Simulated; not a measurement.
# C4: levels of theory, part 2 of 2

Aim: for C4, compare levels of theory; the runs are relaxing the atoms, batch in weak fields and harmonic vibrations.

Unrestricted Hartree-Fock, Gaussian basis cc-pVTZ, and further levels as typed in the inputs. The steps go on from the part before.

## Step 12: Batch in weak fields

It takes final geometries of earlier steps.

Input file input.yaml:

```yaml
magnetization:
  spin_polarized: true
  initial_magnetization: 2
hamiltonian:
  xc: { name: B3LYP }
batch:
  members: [f0p.yaml, f0m.yaml, f1p.yaml, f1m.yaml, f2p.yaml, f2m.yaml]
output:
  forces: true
# f0m.yaml, one of 6 members:
crystal:
  periodic: [false, false, false]
  atoms:
    - { symbol: C, position_ang: [0.0, 0.0, -1.9618746] }
    - { symbol: C, position_ang: [0.0, 0.0, -0.64703335] }
    - { symbol: C, position_ang: [0.0, 0.0, 0.64703335] }
    - { symbol: C, position_ang: [0.0, 0.0, 1.9618746] }
basis:
  gaussian:
    orbitals: "6-31g*"
    point_charges:
      - { charge: 2.500062, position_ang: [60.0, 0.0, 0.0] }
      - { charge: -2.500062, position_ang: [-60.0, 0.0, 0.0] }
```

Standard output (excerpt; [...] marks lines left out):

```text
Warning: RAYON_NUM_THREADS=4 ignored (pool sized by the plan → 4); use --threads N
[...]
Functional definition: B3LYP
[...]
Member 0: Total energy: -4138.64162054 eV, -152.0922742829 hartree
Member 0: Atom 0 at     0.000000     0.000000    -1.961875 Å, force    -0.005465    -0.000000    -0.000075 eV/Å
Member 0: Atom 1 at     0.000000     0.000000    -0.647033 Å, force     0.005475     0.000000     0.000499 eV/Å
[...]
Member 5: Total energy: -4138.64175089 eV, -152.0922790730 hartree
Member 5: Atom 0 at     0.000000     0.000000    -1.961875 Å, force     0.000000    -0.000000    -0.018229 eV/Å
Member 5: Atom 1 at     0.000000     0.000000    -0.647033 Å, force    -0.000000     0.000000     0.018602 eV/Å
Member 5: Atom 2 at     0.000000     0.000000     0.647033 Å, force     0.000000    -0.000000     0.017502 eV/Å
Member 5: Atom 3 at     0.000000     0.000000     1.961875 Å, force    -0.000000    -0.000000    -0.017836 eV/Å
Member 5: Dipole moment:     0.000000     0.000000    -0.017051 e Å
```

Wall time 4 s (4 threads of Arm Neoverse V2, shared host); peak memory 0.28 GiB.

## Step 13: Harmonic vibrations

It takes the final geometry of step 12.

Input file input.yaml:

```yaml
crystal:
  periodic: [false, false, false]
  atoms:
    - { symbol: C, position_ang: [0.0, 0.0, -1.9618746] }
    - { symbol: C, position_ang: [0.0, 0.0, -0.64703335] }
    - { symbol: C, position_ang: [0.0, 0.0, 0.64703335] }
    - { symbol: C, position_ang: [0.0, 0.0, 1.9618746] }
magnetization:
  spin_polarized: true
  initial_magnetization: 2
basis:
  gaussian: { orbitals: "6-31g*" }
hamiltonian:
  xc: { name: B3LYP }
phonons: {}
```

Run with:

```bash
dft run input.yaml --threads 4 --pin off --max-ram 6144MiB --backend cpu --events-out ev --progress --plain --runs-dir out
```

Standard output (excerpt; [...] marks lines left out):

```text
Warning: RAYON_NUM_THREADS=4 ignored (pool sized by the plan → 4); use --threads N
[...]
Functional definition: B3LYP
[...]
646 factors; integrals over basis functions are off by at most 1.3e-4 eV
[...]
mean field -4138.64138421 eV, -152.0922655978 hartree, gradient 2.2e-5 eV, S^2 2.028690; 2 other end points of the search recorded, 0 dependent functions left out
[...]
reference -4138.64157228 eV, -152.0922725094 hartree; 13, 11 occupied and 47, 49 virtual orbitals, 646 factors
[...]
Atom 0 at     0.000000     0.000000    -1.961875 Å, force     0.000000    -0.000000    -0.000106 eV/Å
Atom 1 at     0.000000     0.000000    -0.647033 Å, force     0.000000     0.000000     0.000519 eV/Å
Atom 2 at     0.000000     0.000000     0.647033 Å, force    -0.000000    -0.000000    -0.000519 eV/Å
Atom 3 at     0.000000     0.000000     1.961875 Å, force     0.000000     0.000000     0.000106 eV/Å
Dipole moment:     0.000000     0.000000     0.000000 e Å
Vibrations: 185.77 185.77 399.70 399.70 943.20 1598.31 2131.12 cm⁻¹, zero-point energy 0.362256 eV
```

Run time: 4.1 s. Hardware: 4 threads of Arm Neoverse V2, shared host; peak memory 0.12 GiB.

Harmonic frequencies from the force constants, with rigid motions projected out (i: imaginary):

| mode | cm⁻¹ | IR (km/mol) |
| --- | --- | --- |
| 1 | 186 | 24.3 |
| 2 | 186 | 24.3 |
| 3 | 400 | 0.0 |
| 4 | 400 | 0.0 |
| 5 | 944 | 0.0 |
| 6 | 1599 | 264.5 |
| 7 | 2132 | 0.0 |

## Step 14: Relaxing the atoms: unrestricted B3LYP, Gaussian basis cc-pVDZ

Input file input.yaml:

```yaml
relax:
  f_tol: 0.001
  max_steps: 200
crystal:
  periodic: [false, false, false]
  atoms:
    - { symbol: C, position_ang: [0.0, 0.0, -1.9425] }
    - { symbol: C, position_ang: [0.0, 0.0, -0.6425] }
    - { symbol: C, position_ang: [0.0, 0.0, 0.6425] }
    - { symbol: C, position_ang: [0.0, 0.0, 1.9425] }
magnetization:
  spin_polarized: true
  initial_magnetization: 2
basis:
  gaussian: { orbitals: cc-pVDZ }
hamiltonian:
  xc: { name: B3LYP }
```

Run with:

```bash
dft run input.yaml --threads 4 --pin off --max-ram 6144MiB --backend cpu --events-out ev --progress --plain --runs-dir out
```

Standard output (excerpt; [...] marks lines left out):

```text
Warning: RAYON_NUM_THREADS=4 ignored (pool sized by the plan → 4); use --threads N
[...]
Functional definition: B3LYP
[...]
600 factors; integrals over basis functions are off by at most 2.6e-4 eV
[...]
mean field -4138.98187806 eV, -152.1047785161 hartree, gradient 3.8e-5 eV, S^2 2.027822; 2 other end points of the search recorded, 0 dependent functions left out
[...]
reference -4138.98204351 eV, -152.1047845962 hartree; 13, 11 occupied and 43, 45 virtual orbitals, 600 factors
[...]
Total energy: -4139.01129450 eV, -152.1058595503 hartree
Atom 0 at     0.000000     0.000000    -1.967881 Å, force     0.000000    -0.000000    -0.000190 eV/Å
Atom 1 at    -0.000000    -0.000000    -0.649027 Å, force    -0.000000    -0.000000     0.000814 eV/Å
Atom 2 at    -0.000000    -0.000000     0.649027 Å, force     0.000000     0.000000    -0.000814 eV/Å
Atom 3 at     0.000000     0.000000     1.967881 Å, force     0.000000    -0.000000     0.000190 eV/Å
Dipole moment:    -0.000000    -0.000000    -0.000000 e Å
```

It took 2.3 s on 4 threads of Arm Neoverse V2, shared host; peak memory 0.12 GiB.

The steps of the relaxation:

| step | E - E(step 1) (eV) | largest force component (eV/Å) |
| --- | --- | --- |
| 1 | 0.0000 | 1.2275 |
| 2 | -0.0282 | 0.2386 |
| 3 | -0.0292 | 0.0146 |
| 4 | -0.0293 | 0.0008 |

Step 1 is the start.

Before: Bond lengths: C1–C2 1.300 Å, C2–C3 1.285 Å, C3–C4 1.300 Å. Angles: C1–C2–C3 180.0°, C2–C3–C4 180.0°.

After: Bond lengths: C1–C2 1.319 Å, C2–C3 1.298 Å, C3–C4 1.319 Å. Angles: C1–C2–C3 180.0°, C2–C3–C4 180.0°.

## Step 15: Batch in weak fields

It takes final geometries of earlier steps.

Input file input.yaml:

```yaml
magnetization:
  spin_polarized: true
  initial_magnetization: 2
hamiltonian:
  xc: { name: B3LYP }
batch:
  members: [f0p.yaml, f0m.yaml, f1p.yaml, f1m.yaml, f2p.yaml, f2m.yaml]
output:
  forces: true
# f0m.yaml, one of 6 members:
crystal:
  periodic: [false, false, false]
  atoms:
    - { symbol: C, position_ang: [0.0, 0.0, -1.96788146] }
    - { symbol: C, position_ang: [0.0, 0.0, -0.64902729] }
    - { symbol: C, position_ang: [0.0, 0.0, 0.64902729] }
    - { symbol: C, position_ang: [0.0, 0.0, 1.96788146] }
basis:
  gaussian:
    orbitals: cc-pVDZ
    point_charges:
      - { charge: 2.500062, position_ang: [60.0, 0.0, 0.0] }
      - { charge: -2.500062, position_ang: [-60.0, 0.0, 0.0] }
```

Standard output (excerpt; [...] marks lines left out):

```text
Warning: RAYON_NUM_THREADS=4 ignored (pool sized by the plan → 4); use --threads N
[...]
Functional definition: B3LYP
[...]
Member 0: Total energy: -4139.01133866 eV, -152.1058611732 hartree
Member 0: Atom 0 at     0.000000     0.000000    -1.967881 Å, force    -0.005505    -0.000000    -0.000181 eV/Å
Member 0: Atom 1 at     0.000000     0.000000    -0.649027 Å, force     0.005514     0.000000     0.000808 eV/Å
[...]
Member 5: Total energy: -4139.01147334 eV, -152.1058661223 hartree
Member 5: Atom 0 at     0.000000     0.000000    -1.967881 Å, force     0.000000    -0.000000    -0.019235 eV/Å
Member 5: Atom 1 at     0.000000     0.000000    -0.649027 Å, force    -0.000000     0.000000     0.019805 eV/Å
Member 5: Atom 2 at     0.000000     0.000000     0.649027 Å, force    -0.000000    -0.000000     0.018094 eV/Å
Member 5: Atom 3 at     0.000000     0.000000     1.967881 Å, force     0.000000    -0.000000    -0.018625 eV/Å
Member 5: Dipole moment:    -0.000000     0.000000    -0.017880 e Å
```

It took 3.8 s on 4 threads of Arm Neoverse V2, shared host; peak memory 0.26 GiB.

## Step 16: Harmonic vibrations

It takes the final geometry of step 15.

Input file input.yaml:

```yaml
crystal:
  periodic: [false, false, false]
  atoms:
    - { symbol: C, position_ang: [0.0, 0.0, -1.96788146] }
    - { symbol: C, position_ang: [0.0, 0.0, -0.64902729] }
    - { symbol: C, position_ang: [0.0, 0.0, 0.64902729] }
    - { symbol: C, position_ang: [0.0, 0.0, 1.96788146] }
magnetization:
  spin_polarized: true
  initial_magnetization: 2
basis:
  gaussian: { orbitals: cc-pVDZ }
hamiltonian:
  xc: { name: B3LYP }
phonons: {}
```

Run with:

```bash
dft run input.yaml --threads 4 --pin off --max-ram 6144MiB --backend cpu --events-out ev --progress --plain --runs-dir out
```

Standard output (excerpt; [...] marks lines left out):

```text
Warning: RAYON_NUM_THREADS=4 ignored (pool sized by the plan → 4); use --threads N
[...]
Functional definition: B3LYP
[...]
604 factors; integrals over basis functions are off by at most 1.1e-4 eV
[...]
mean field -4139.01112784 eV, -152.1058534256 hartree, gradient 4.3e-5 eV, S^2 2.029690; 2 other end points of the search recorded, 0 dependent functions left out
[...]
reference -4139.01129450 eV, -152.1058595503 hartree; 13, 11 occupied and 43, 45 virtual orbitals, 604 factors
[...]
Atom 0 at     0.000000     0.000000    -1.967881 Å, force     0.000000    -0.000000    -0.000199 eV/Å
Atom 1 at     0.000000     0.000000    -0.649027 Å, force    -0.000000    -0.000000     0.000835 eV/Å
Atom 2 at     0.000000     0.000000     0.649027 Å, force     0.000000     0.000000    -0.000835 eV/Å
Atom 3 at     0.000000     0.000000     1.967881 Å, force     0.000000    -0.000000     0.000199 eV/Å
Dipole moment:    -0.000000    -0.000000    -0.000000 e Å
Vibrations: 186.81 186.81 429.89 429.89 941.37 1596.70 2129.98 cm⁻¹, zero-point energy 0.365843 eV
```

Run time: 3.9 s. Hardware: 4 threads of Arm Neoverse V2, shared host; peak memory 0.12 GiB.

Harmonic frequencies from the force constants, with rigid motions projected out (i: imaginary):

```csv
mode,cm⁻¹,IR (km/mol)
1,187,24.7
2,187,24.7
3,430,0.0
4,430,0.0
5,942,0.0
6,1597,291.4
7,2131,0.0
```

## Step 17: Results

This closing draws on all 2 parts.

```
step                                              level  energy above the lowest (eV)  charge  2S+1 typed  ⟨S²⟩  dipole (D)   time
   2  unrestricted Hartree-Fock, Gaussian basis cc-pVTZ                         0.000       0           3  2.22        0.00  5.3 s
   4  unrestricted Hartree-Fock, Gaussian basis cc-pVTZ                         0.000       0           3  2.22        0.00  5.1 s
   5           unrestricted LDA, Gaussian basis cc-pVTZ                         0.000       0           3  2.01        0.00  3.9 s
   7           unrestricted LDA, Gaussian basis cc-pVTZ                         0.000       0           3  2.01        0.00  4.6 s
   8           unrestricted PBE, Gaussian basis cc-pVTZ                         0.000       0           3  2.01        0.00  7.3 s
  10           unrestricted PBE, Gaussian basis cc-pVTZ                         0.000       0           3  2.01        0.00  7.6 s
  11          unrestricted B3LYP, Gaussian basis 6-31g*                         0.000       0           3  2.03        0.00  2.4 s
  13          unrestricted B3LYP, Gaussian basis 6-31g*                         0.000       0           3  2.03        0.00  4.1 s
  14         unrestricted B3LYP, Gaussian basis cc-pVDZ                         0.000       0           3  2.03        0.00  2.3 s
  16         unrestricted B3LYP, Gaussian basis cc-pVDZ                         0.000       0           3  2.03        0.00  3.9 s
```

Energies compare only among runs of one formula, size, charge, level and basis; each such set counts from its lowest member.

| quantity | value |
| --- | --- |
| mean polarisability (step 3) | 7.92 Å³ |
| harmonic frequencies (step 4) | 221 to 2328 cm⁻¹ |
| zero-point energy (step 4) | 0.400 eV |
| mean polarisability (step 6) | 7.09 Å³ |
| harmonic frequencies (step 7) | 70 to 2093 cm⁻¹ |
| zero-point energy (step 7) | 0.309 eV |
| mean polarisability (step 9) | 7.12 Å³ |
| harmonic frequencies (step 10) | 139 to 2049 cm⁻¹ |
| zero-point energy (step 10) | 0.321 eV |
| mean polarisability (step 12) | 6.03 Å³ |
| harmonic frequencies (step 13) | 186 to 2132 cm⁻¹ |
| zero-point energy (step 13) | 0.362 eV |
| mean polarisability (step 15) | 6.42 Å³ |
| harmonic frequencies (step 16) | 187 to 2131 cm⁻¹ |
| zero-point energy (step 16) | 0.366 eV |

In words: In step 4 all modes are real: a minimum. In step 7 all modes are real: a minimum. In step 10 all modes are real: a minimum. In step 13 all modes are real: a minimum. In step 16 all modes are real: a minimum.
